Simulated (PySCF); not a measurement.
# PBE/cc-pVDZ (max memory mb 1860) run of C2H5F (SMILES CCF)

What is the vertical singlet–triplet gap of C2H5F at PBE/cc-pVDZ (max memory mb 1860)? Input form: a Python script.

The calculation is run with PySCF 2.14.0.

## Step 1: The molecule

The species is C2H5F (8 atoms), meant as a singlet with charge 0. As SMILES, `CCF`. The shape is that of a PBE0-D4/def2-TZVP optimisation.

Bond lengths: C1–C2 1.504 Å, C2–F3 1.386 Å, C1–H4 1.093 Å, C1–H5 1.092 Å, C1–H6 1.091 Å, C2–H7 1.094 Å, C2–H8 1.094 Å. Some angles: C1–C2–F3 110.1°, C1–C2–H7 111.6°, C1–C2–H8 111.6°, F3–C2–H7 107.4°, F3–C2–H8 107.4°, C2–C1–H4 109.9°, C2–C1–H5 110.8°, C2–C1–H6 110.8°, H7–C2–H8 108.6°, H4–C1–H5 108.4°.

## Step 2: The energy at PBE/cc-pVDZ (max memory mb 1860)

The input, mol.xyz:

```xyz
8
C2H5F
C     -0.431700     0.566900    -0.264600
C      0.378400    -0.599100     0.230500
F      1.663300    -0.186400     0.546500
H     -1.443900     0.237400    -0.512600
H      0.018600     0.998500    -1.160400
H     -0.500300     1.343000     0.499800
H      0.464000    -1.381500    -0.529800
H     -0.056300    -1.036000     1.134800
```

The input, run.py:

```python
from pyscf import gto, dft

mol = gto.Mole()
mol.atom = 'mol.xyz'
mol.verbose = 3
mol.basis = 'cc-pvdz'
mol.max_memory = 1860
mol.build()

mf = dft.RKS(mol, xc='pbe')
mf.grids.level = 6
mf.conv_tol = 1e-10
mf.kernel()
if not mf.converged:
    mf = mf.newton().run(mf.mo_coeff, mf.mo_occ)

etot = mf.e_tot
print('Final energy', etot)
```

Run with:

```console
OMP_NUM_THREADS=1 python run.py
```

Log:

```text
converged SCF energy = -178.848064033491
Final energy -178.84806403349074
```

Wall time 15 s (1 thread of Arm Neoverse V1, shared host); peak memory 0.34 GiB.

## Step 3: The triplet

The input, job.py:

```python
from pyscf import gto, dft

system = gto.M(
    atom='''
C     -0.815795     1.071286    -0.500022
C      0.715072    -1.132135     0.435582
F      3.143181    -0.352245     1.032735
H     -2.728576     0.448621    -0.968674
H      0.035149     1.886892    -2.192838
H     -0.945430     2.537902     0.944485
H      0.876833    -2.610657    -1.001177
H     -0.106392    -1.957756     2.144461
''',
    basis='cc-pvdz',
    unit='bohr',
    verbose=3,
    spin=2,
    max_memory=1860,
    charge=0,
)

myscf = dft.UKS(system, xc='pbe')
myscf.grids.level = 6
myscf.conv_tol = 1e-10
myscf.kernel()
if not myscf.converged:
    myscf = myscf.newton().run(myscf.mo_coeff, myscf.mo_occ)

e_final = myscf.e_tot
print(f'total energy: {e_final:.8f} hartree')
```

Run with:

```console
OMP_NUM_THREADS=1 python job.py
```

Log:

```text
WARN: HOMO 0.0138809308953847 >= LUMO -0.357073870055088

WARN: HOMO -0.00511359397599032 >= LUMO -0.268240768512578

WARN: HOMO 0.0124667300010408 >= LUMO -0.308418735260573

WARN: HOMO -0.00242139092103155 >= LUMO -0.329106284081246

WARN: HOMO 0.00440608137729237 >= LUMO -0.318214162081012

WARN: HOMO 0.00338908158686424 >= LUMO -0.321339805396661

WARN: HOMO 0.00295484894507725 >= LUMO -0.320040413066082

WARN: HOMO 0.00252918903974608 >= LUMO -0.320145402171164

WARN: HOMO 0.00252277991166006 >= LUMO -0.320211156785714

WARN: HOMO 0.00248865628555484 >= LUMO -0.320205197092471

WARN: HOMO 0.00247628369523722 >= LUMO -0.32022803001502

WARN: HOMO 0.00247332048103388 >= LUMO -0.320231679198528

WARN: HOMO 0.00246597312023233 >= LUMO -0.320240880803716

WARN: HOMO 0.00246760590324691 >= LUMO -0.320239520293351

WARN: HOMO 0.00246716013121207 >= LUMO -0.320240368259655

WARN: HOMO 0.00246583940628042 >= LUMO -0.320242054074084

converged SCF energy = -178.524803812196  <S^2> = 2.0014801  2S+1 = 3.0009866
total energy: -178.52480381 hartree
```

Wall time 35 s (1 thread of Arm Neoverse V1, shared host); peak memory 0.37 GiB.

## Step 4: What came out

Level: PBE/cc-pVDZ (max memory mb 1860).

```
                                        quantity          value
                           singlet: total energy  -178.84806 Eh
                          singlet: dipole moment         1.59 D
                            singlet: HOMO energy       -7.23 eV
                            singlet: LUMO energy        1.27 eV
                          singlet: HOMO–LUMO gap        8.50 eV
                           triplet: total energy  -178.52480 Eh
                          triplet: dipole moment         1.39 D
     triplet: HOMO energy (highest over α and β)        0.07 eV
                                   triplet: ⟨S²⟩          2.001
vertical energy of the triplet above the singlet       8.796 eV
```

At this shape the triplet lies 8.80 eV (203 kcal/mol) above the singlet. Mulliken charges (singlet) run from -0.22 on F3 to +0.16 on C2.
